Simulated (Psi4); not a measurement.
# UHF/aug-pcseg-0 (sweep point 1) run of AlNH3S (SMILES [NH2][Al][SH])

Aim: the energy change on altering one bond length of AlNH3S at UHF/aug-pcseg-0 (sweep point 1), from 2 runs. 

The calculation is run with Psi4 1.11.

### 1 The system as given

AlNH3S: 6 atoms, total charge 0, spin state doublet. As SMILES, `[NH2][Al][SH]`. The coordinates come from a PBE0-D4/def2-TZVP relaxation. This is one conformer, not always the lowest.

Bond lengths: N1–Al2 1.770 Å, Al2–S3 2.208 Å, N1–H4 1.009 Å, N1–H5 1.007 Å, S3–H6 1.343 Å. Angles: N1–Al2–S3 115.8°, Al2–N1–H4 125.1°, Al2–N1–H5 124.5°, Al2–S3–H6 93.4°, H4–N1–H5 110.4°.

### 2 A single-point energy at UHF/aug-pcseg-0 (sweep point 1)

job.in

```
memory 1.6 GB

molecule mol {
  0 2
  N     -0.909500     0.196700    -0.977100
  Al     0.142900    -0.793800     0.045400
  S      1.372100     0.308200     1.511800
  H     -0.980700     1.201900    -0.933300
  H     -1.523300    -0.168400    -1.686700
  H      1.940700    -0.808600     1.993700
  symmetry c1
}

set {
  basis     aug-pcseg-0
  reference uhf
  puream    true
  scf_type  pk
  maxiter   150
}

energy('hf')
```

Run with:

```
$ psi4 -n 1 job.in job.out
```

job.out, shortened:

```text
[...]
  Running in c1 symmetry.
[...]
  Nuclear repulsion =  122.153683006682357
[...]
  Multiplicity = 2
[...]
  Nalpha       = 20
  Nbeta        = 19
[...]
    Number of basis functions: 56
[...]
   @UHF iter   1:  -694.56671913119771   -5.64332e-01   1.04774e-02 DIIS/ADIIS
[...]
   @UHF iter  10:  -694.73778742157549   -1.22783e-08   4.39005e-07 DIIS
[...]
   @S^2 Observed:                7.532046827E-01
[...]
    Orbital Energies [Eh]
    ---------------------
    Alpha Occupied:
       1A    -91.887166     2A    -58.475398     3A    -15.546213
       4A     -8.833662     5A     -6.649513     6A     -6.647790
       7A     -6.643964     8A     -4.870416     9A     -3.270004
      10A     -3.265426    11A     -3.264191    12A     -1.118226
      13A     -0.964349    14A     -0.655850    15A     -0.620354
      16A     -0.531576    17A     -0.466205    18A     -0.422489
      19A     -0.380890    20A     -0.318152
    Alpha Virtual:
      21A      0.031806    22A      0.038747    23A      0.044867
      24A      0.050252    25A      0.078739    26A      0.087318
[...]
  @UHF Final Energy:  -694.73778742157549
   => Energetics <=
    Nuclear Repulsion Energy =            122.1536830066823569
    One-Electron Energy =               -1204.5625387402337765
    Two-Electron Energy =                 387.6710683119758869
    Total Energy =                       -694.7377874215756037
  UHF NO Occupations:
  HONO-2 :   18  A 1.9993110
  HONO-1 :   19  A 1.9991617
[...]
 Multipole Moments:
 ------------------------------------------------------------------------------------
     Multipole            Electronic (a.u.)      Nuclear  (a.u.)        Total (a.u.)
 ------------------------------------------------------------------------------------
 L = 1.  Multiply by 2.5417464519 to convert [e a0] to [Debye]
 Dipole X            :          0.9748035           -1.4863442           -0.5115407
 Dipole Y            :         -2.1089247            1.1701747           -0.9387500
 Dipole Z            :          0.8037717           -1.4718384           -0.6680667
 Magnitude           :                                                    1.2606501
[...]
```

It took 1.7 s on 1 thread of Intel Xeon Platinum 8488C (Sapphire Rapids), shared host; peak memory 0.2 GiB.

### 3 The distorted shape at the same level

input.dat

```
memory 1600 mb

molecule geom {
  0 2
  N     -1.155335    -0.023695    -1.270374
  Al    -0.102935    -1.014195    -0.247874
  S      1.372100     0.308200     1.511800
  H     -1.226535     0.981505    -1.226574
  H     -1.769135    -0.388795    -1.979974
  H      1.940700    -0.808600     1.993700
  symmetry c1
}

set {
  basis     aug-pcseg-0
  reference uhf
  puream    true
  scf_type  pk
  maxiter   150
}

energy('hf')
```

Run with:

```
$ psi4 -n 1 input.dat output.dat
```

output.dat, shortened:

```text
[...]
  Running in c1 symmetry.
[...]
  Nuclear repulsion =  111.228210388718594
[...]
  Multiplicity = 2
[...]
  Nalpha       = 20
  Nbeta        = 19
[...]
    Number of basis functions: 56
[...]
   @UHF iter   1:  -694.54944628580006   -7.90792e-01   1.05422e-02 ADIIS/DIIS
[...]
   @UHF iter  11:  -694.73029603401301   -1.15688e-08   3.56000e-07 DIIS
[...]
   @S^2 Observed:                7.645140456E-01
[...]
    Orbital Energies [Eh]
    ---------------------
    Alpha Occupied:
       1A    -91.876995     2A    -58.499466     3A    -15.558844
       4A     -8.817760     5A     -6.635191     6A     -6.632392
       7A     -6.628622     8A     -4.887868     9A     -3.286932
      10A     -3.282199    11A     -3.280919    12A     -1.130162
      13A     -0.923447    14A     -0.666453    15A     -0.626981
      16A     -0.502524    17A     -0.438593    18A     -0.428582
      19A     -0.357776    20A     -0.330124
    Alpha Virtual:
      21A      0.023282    22A      0.031707    23A      0.044217
      24A      0.047377    25A      0.077423    26A      0.084058
[...]
  @UHF Final Energy:  -694.73029603401301
   => Energetics <=
    Nuclear Repulsion Energy =            111.2282103887185940
    One-Electron Energy =               -1182.8400646596664956
    Two-Electron Energy =                 376.8815582369347794
    Total Energy =                       -694.7302960340130085
  UHF NO Occupations:
  HONO-2 :   18  A 1.9995568
  HONO-1 :   19  A 1.9934116
[...]
 Multipole Moments:
 ------------------------------------------------------------------------------------
     Multipole            Electronic (a.u.)      Nuclear  (a.u.)        Total (a.u.)
 ------------------------------------------------------------------------------------
 L = 1.  Multiply by 2.5417464519 to convert [e a0] to [Debye]
 Dipole X            :          0.5713819           -1.4530415           -0.8816596
 Dipole Y            :         -2.4109955            1.2000311           -1.2109644
 Dipole Z            :          0.3296847           -1.4321092           -1.1024245
 Magnitude           :                                                    1.8598651
[...]
```

Run time: 1.7 s. Hardware: 1 thread of Intel Xeon Platinum 8488C (Sapphire Rapids), shared host; peak memory 0.2 GiB.

### 4 Summary of results

At UHF/aug-pcseg-0 (sweep point 1):

```
                                                          quantity          value
                                         first shape: total energy  -694.73779 Eh
                                        first shape: dipole moment         3.20 D
                   first shape: HOMO energy (highest over α and β)       -8.66 eV
                    first shape: LUMO energy (lowest over α and β)       -0.04 eV
                                                 first shape: ⟨S²⟩          0.753
                                     distorted shape: total energy  -694.73030 Eh
                                    distorted shape: dipole moment         4.73 D
               distorted shape: HOMO energy (highest over α and β)       -8.98 eV
                distorted shape: LUMO energy (lowest over α and β)       -0.53 eV
                                             distorted shape: ⟨S²⟩          0.765
energy change with the Al2–S3 bond stretched from 2.208 to 2.650 Å       0.204 eV
```

**Reading.** With the Al2–S3 bond stretched from 2.208 to 2.650 Å the energy rises by 0.20 eV (19.7 kJ/mol). The first shape isn't relaxed at this level, so the change isn't measured from a minimum.
